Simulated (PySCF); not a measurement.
# BNH3 (SMILES B[NH]): ROCCSD(T)/STO-6G

Aim: the energy change on altering one bond length of BNH3 at ROCCSD(T)/STO-6G, from 2 runs. 

The results are computed with PySCF 2.14.0.

### 1 The structure to begin with

The species is BNH3 (5 atoms), meant as a doublet with charge 0. SMILES: `B[NH]`. The shape is that of a PBE0-D4/def2-TZVP optimisation. This is one conformer, not always the lowest.

Bond lengths: B1–N2 1.329 Å, B1–H3 1.210 Å, B1–H4 1.204 Å, N2–H5 0.999 Å. Angles: B1–N2–H5 163.9°, N2–B1–H3 118.8°, N2–B1–H4 121.2°, H3–B1–H4 119.9°.

### 2 A single-point energy at ROCCSD(T)/STO-6G

The input, run.py:

```python
from pyscf import gto, cc

mol = gto.M(
    atom='''
B   -0.310800  -0.370100  -0.091600
N    0.531200   0.655200  -0.019800
H   -0.414800  -1.107400   0.862500
H   -0.964100  -0.573100  -1.081900
H    1.208400   1.321700   0.289300
''',
    max_memory=1860,
    basis='sto-6g',
    verbose=4,
    spin=1,
)

mf = mol.ROHF()
mf.conv_tol = 1e-10
mf.kernel()
if not mf.converged:
    mf = mf.newton().run(mf.mo_coeff, mf.mo_occ)

mycc = cc.CCSD(mf, frozen=2)
mycc.kernel()
e_t = mycc.ccsd_t()
energy = mycc.e_tot + e_t
print('E = %.10f Eh' % energy)
```

Run with:

```bash
$ OMP_NUM_THREADS=1 python run.py
```

The log of the run:

```text
PySCF version 2.14.0

[INPUT] num. atoms = 5
[INPUT] num. electrons = 15
[INPUT] charge = 0
[INPUT] spin (= nelec alpha-beta = 2S) = 1
[INPUT] symmetry False subgroup None
[INPUT] Mole.unit = angstrom
[INPUT] Symbol           X                Y                Z      unit          X                Y                Z       unit  Magmom
[INPUT]  1 B     -0.310800000000  -0.370100000000  -0.091600000000 AA   -0.587326879515  -0.699387638702  -0.173098913010 Bohr   0.0
[INPUT]  2 N      0.531200000000   0.655200000000  -0.019800000000 AA    1.003822517369   1.238148556815  -0.037416577266 Bohr   0.0
[INPUT]  3 H     -0.414800000000  -1.107400000000   0.862500000000 AA   -0.783858396470  -2.092682710343   1.629888782437 Bohr   0.0
[INPUT]  4 H     -0.964100000000  -0.573100000000  -1.081900000000 AA   -1.821884956693  -1.083002041988  -2.044494694167 Bohr   0.0
[INPUT]  5 H      1.208400000000   1.321700000000   0.289300000000 AA    2.283545048924   2.497651018838   0.546697767837 Bohr   0.0

nuclear repulsion = 27.1481358193673
number of shells = 9
number of NR pGTOs = 78
number of NR cGTOs = 13
basis = sto-6g
ecp = {}

******** <class 'pyscf.scf.rohf.ROHF'> ********
method = ROHF
initial guess = minao
damping factor = 0
level_shift factor = 0
DIIS = <class 'pyscf.scf.diis.CDIIS'>
diis_start_cycle = 1
diis_space = 8
diis_damp = 0
SCF conv_tol = 1e-10
SCF conv_tol_grad = None
SCF max_cycles = 50
direct_scf = True
direct_scf_tol = 1e-13
num. doubly occ = 7  num. singly occ = 1
Set gradient conv threshold to 1e-05
init E= -80.5950233180757
  HOMO = -0.153078591978596  LUMO = 0.22946629613882  gap/eV = 10.40958
cycle= 1 E= -80.5245315723184  delta_E= 0.0705  |g|= 0.298  |ddm|= 1.83
  HOMO = -0.00590389658242652  LUMO = 0.346106876259938  gap/eV = 9.57870
cycle= 2 E= -80.5771945164874  delta_E= -0.0527  |g|= 0.198  |ddm|= 0.469
  HOMO = -0.0924933589148043  LUMO = 0.342088560201416  gap/eV = 11.82558
cycle= 3 E= -80.591853442616  delta_E= -0.0147  |g|= 0.041  |ddm|= 0.188
  HOMO = -0.0887565689387777  LUMO = 0.336740170083185  gap/eV = 11.57836
cycle= 4 E= -80.5936936313533  delta_E= -0.00184  |g|= 0.00952  |ddm|= 0.104
  HOMO = -0.0887197506561801  LUMO = 0.338670442403161  gap/eV = 11.62988
cycle= 5 E= -80.5938091228321  delta_E= -0.000115  |g|= 0.00407  |ddm|= 0.0226
  HOMO = -0.0871944974336352  LUMO = 0.338600711050482  gap/eV = 11.58648
cycle= 6 E= -80.5938235743469  delta_E= -1.45e-05  |g|= 0.000752  |ddm|= 0.00826
  HOMO = -0.0871921305807666  LUMO = 0.338473699224825  gap/eV = 11.58296
cycle= 7 E= -80.5938240844264  delta_E= -5.1e-07  |g|= 0.000114  |ddm|= 0.00179
  HOMO = -0.087153360114502  LUMO = 0.338512878350477  gap/eV = 11.58297
cycle= 8 E= -80.5938241035404  delta_E= -1.91e-08  |g|= 7.35e-06  |ddm|= 0.000283
  HOMO = -0.0871526355208347  LUMO = 0.338512034911915  gap/eV = 11.58293
cycle= 9 E= -80.5938241035809  delta_E= -4.05e-11  |g|= 1.68e-06  |ddm|= 1.39e-05
  HOMO = -0.087152277851863  LUMO = 0.338512067329344  gap/eV = 11.58292
Extra cycle  E= -80.5938241035847  delta_E= -3.78e-12  |g|= 6.08e-07  |ddm|= 3.87e-06
converged SCF energy = -80.5938241035847

WARN: RCCSD method does not support ROHF method. ROHF object is converted to UHF object and UCCSD method is called.

******** <class 'pyscf.cc.uccsd.UCCSD'> ********
CC2 = 0
CCSD nocc = (np.int64(6), np.int64(5)), nmo = (11, 11)
frozen orbitals 2
max_cycle = 50
direct = 0
conv_tol = 1e-07
conv_tol_normt = 1e-06
diis_space = 6
diis_start_cycle = 0
diis_start_energy_diff = 1e+09
Init t2, MP2 energy = -0.0761862123152987
Init E_corr(UCCSD) = -0.0779277719635084
cycle = 1  E_corr(UCCSD) = -0.0940527462824133  dE = -0.0161249743  norm(t1,t2) = 0.0785606
cycle = 2  E_corr(UCCSD) = -0.101885483562953  dE = -0.00783273728  norm(t1,t2) = 0.0389882
cycle = 3  E_corr(UCCSD) = -0.1098603839716  dE = -0.00797490041  norm(t1,t2) = 0.0253173
cycle = 4  E_corr(UCCSD) = -0.110142785391501  dE = -0.00028240142  norm(t1,t2) = 0.00821746
cycle = 5  E_corr(UCCSD) = -0.110203791867883  dE = -6.10064764e-05  norm(t1,t2) = 0.00391864
cycle = 6  E_corr(UCCSD) = -0.110334029256172  dE = -0.000130237388  norm(t1,t2) = 0.00148445
cycle = 7  E_corr(UCCSD) = -0.110337638633622  dE = -3.60937745e-06  norm(t1,t2) = 0.000519584
cycle = 8  E_corr(UCCSD) = -0.110354739421389  dE = -1.71007878e-05  norm(t1,t2) = 0.000217578
cycle = 9  E_corr(UCCSD) = -0.110359780260001  dE = -5.04083861e-06  norm(t1,t2) = 0.00010162
cycle = 10  E_corr(UCCSD) = -0.110356480039954  dE = 3.30022005e-06  norm(t1,t2) = 4.03533e-05
cycle = 11  E_corr(UCCSD) = -0.110353686133676  dE = 2.79390628e-06  norm(t1,t2) = 1.87092e-05
cycle = 12  E_corr(UCCSD) = -0.110353993411962  dE = -3.07278286e-07  norm(t1,t2) = 8.11916e-06
cycle = 13  E_corr(UCCSD) = -0.110354395829227  dE = -4.02417265e-07  norm(t1,t2) = 2.43371e-06
cycle = 14  E_corr(UCCSD) = -0.110354486446406  dE = -9.06171792e-08  norm(t1,t2) = 6.39478e-07
UCCSD converged
E(UCCSD) = -80.70417859003113  E_corr = -0.1103544864464062
UCCSD(T) correction = -0.00253597028848597
E = -80.7067145603 Eh
```

It took 0.72 s on 1 thread of AMD EPYC 9R14 (Zen 4), shared host; peak memory 0.12 GiB.

### 3 The distorted shape, same level

The input, calc.py:

```python
from pyscf import gto, scf, cc

mol = gto.M(
    atom='''
B     -0.489059    -0.002733    -1.074604
N      1.102090     1.934804    -0.938922
H     -0.783858    -2.092683     1.629889
H     -1.723617    -0.386347    -2.946000
H      2.381813     3.194306    -0.354807
''',
    unit='bohr',
    max_memory=1860,
    verbose=4,
    charge=0,
    spin=1,
    basis='sto-6g',
)

hf = scf.ROHF(mol)
hf.conv_tol = 1e-10
hf.kernel()
if not hf.converged:
    hf = hf.newton().run(hf.mo_coeff, hf.mo_occ)

mycc = cc.CCSD(hf, frozen=2)
mycc.kernel()
e_t = mycc.ccsd_t()
e_final = mycc.e_tot + e_t
print('E = %.10f Eh' % e_final)
```

Run with:

```bash
$ OMP_NUM_THREADS=1 python calc.py
```

The log of the run:

```text
PySCF version 2.14.0

[INPUT] num. atoms = 5
[INPUT] num. electrons = 15
[INPUT] charge = 0
[INPUT] spin (= nelec alpha-beta = 2S) = 1
[INPUT] symmetry False subgroup None
[INPUT] Mole.unit = bohr
[INPUT] Symbol           X                Y                Z      unit          X                Y                Z       unit  Magmom
[INPUT]  1 B     -0.258798877595  -0.001446241317  -0.568655947563 AA   -0.489059000000  -0.002733000000  -1.074604000000 Bohr   0.0
[INPUT]  2 N      0.583200912383   1.023854184397  -0.496856125231 AA    1.102090000000   1.934804000000  -0.938922000000 Bohr   0.0
[INPUT]  3 H     -0.414799790197  -1.107400153280   0.862500115129 AA   -0.783858000000  -2.092683000000   1.629889000000 Bohr   0.0
[INPUT]  4 H     -0.912098836754  -0.204446027907  -1.558956063370 AA   -1.723617000000  -0.386347000000  -2.946000000000 Bohr   0.0
[INPUT]  5 H      1.260401160273   1.690353939905  -0.187755778675 AA    2.381813000000   3.194306000000  -0.354807000000 Bohr   0.0

nuclear repulsion = 26.0127162619974
number of shells = 9
number of NR pGTOs = 78
number of NR cGTOs = 13
basis = sto-6g
ecp = {}

[... 49 lines left out ...]
converged SCF energy = -80.4679128630933
[... 1 line left out ...]
WARN: RCCSD method does not support ROHF method. ROHF object is converted to UHF object and UCCSD method is called.
[... 12 lines left out ...]
Init t2, MP2 energy = -0.0957389740293047
[... 19 lines left out ...]
UCCSD converged
[... 2 lines left out ...]
E = -80.6294961208 Eh
```

Wall time 0.74 s (1 thread of AMD EPYC 9R14 (Zen 4), shared host); peak memory 0.12 GiB.

### 4 What came out

At ROCCSD(T)/STO-6G, 2 core orbitals frozen:

```
                                                         quantity         value
                                        first shape: total energy  -80.70671 Eh
                first shape: dipole moment (Hartree–Fock density)        1.77 D
         first shape: correlation energy (2 core orbitals frozen)    -112.9 mEh
                                      first shape: (T) correction     -2.54 mEh
                   first shape: ⟨S²⟩ of the reference determinant         0.750
                                       first shape: T1 diagnostic         0.035
                                    distorted shape: total energy  -80.62950 Eh
            distorted shape: dipole moment (Hartree–Fock density)        1.97 D
     distorted shape: correlation energy (2 core orbitals frozen)    -161.6 mEh
                                  distorted shape: (T) correction     -4.87 mEh
               distorted shape: ⟨S²⟩ of the reference determinant         0.750
                                   distorted shape: T1 diagnostic         0.072
energy change with the B1–H3 bond stretched from 1.210 to 1.815 Å      2.101 eV
```

With the B1–H3 bond stretched from 1.210 to 1.815 Å the energy rises by 2.10 eV (48 kcal/mol). The first shape isn't relaxed at this level, so the change isn't measured from a minimum. The minimal basis adds a large error of its own. The triples (first shape) make up 2.2 % of the correlation energy. The T1 diagnostic (distorted shape) of 0.072 is above the customary mark for such species, so a single reference may not serve. The triples (distorted shape) make up 3.0 % of the correlation energy.
